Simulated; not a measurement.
Rock-salt MgSe, treated with PBE (PAW).

Run with plane-wave cutoff 520 eV, 12×12×12 k mesh, perturbation theory, force constants from a 4×4×4 q mesh, scalar-relativistic PAW data made under PBE.

**Question.** Give the computed TO(Γ) frequency, LO(Γ) frequency and zero-point energy.

**Answer.** 
- TO(Γ) frequency = 172 cm⁻¹
- LO(Γ) frequency = 298 cm⁻¹
- zero-point energy = 0.029 eV/atom

The program is a first-principles code.
